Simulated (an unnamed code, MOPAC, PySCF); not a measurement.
Pair of molecules: H2O (SMILES O) (first 3 atoms) with C2H4 (SMILES C=C); geometry from B3LYP-D3(BJ)/def2-TZVP, rigid monomers moved along the line of their centres of mass till H3···C5 is 3.44 Å.
(charge 0, multiplicity 1):
```xyz
9

O      0.137     0.073    -0.507
H     -0.677     0.522    -0.758
H      0.116     0.040     0.459
C     -0.342    -0.614     3.803
C      0.286     0.554     3.854
H     -1.422    -0.682     3.865
H      0.198    -1.547     3.702
H      1.366     0.623     3.796
H     -0.254     1.487     3.958
```

Monomers are frozen at their geometry in the pair; levels with a basis set take the counterpoise correction. Rows marked so take none.

Correlated levels freeze the cores. CBS: X⁻³ extrapolation of the correlation energy, Hartree–Fock from the larger set. Rows in 6-311+G**, 6-31G* carry no dispersion term and start afresh at each structure (6-31G* with six Cartesian d functions). The state that PM6 reach isn't checked.

Programs: unnamed code (Gaussian orbitals); MOPAC for PM6 (differences of heats of formation); PySCF for 6-311+G** rows, 6-31G* rows, the dispersion terms. Each number belongs to the level named beside it.

```csv
level,interaction energy (meV)
PM6,-20.7
HF/6-31G*,-45.7
PBE/def2-TZVPPD,-49.4
PBE-D4/def2-TZVPPD,-59.3
BP86/6-31G* (no counterpoise),-52.0
B3LYP/6-31G*,___
B3LYP/6-31G* (no counterpoise),___
B3LYP/6-311+G** (no counterpoise),-45.3
"MP2/CBS(aug-cc-pVDZ, aug-cc-pVTZ) + ΔCCSD(T)/aug-cc-pVDZ",-52.4
```

Task: What belongs in the gaps?

Result: 
- B3LYP/6-31G*, interaction energy (meV): -43.6
- B3LYP/6-31G* (no counterpoise), interaction energy (meV): -63.7

The unnamed code is a program for electronic structure.
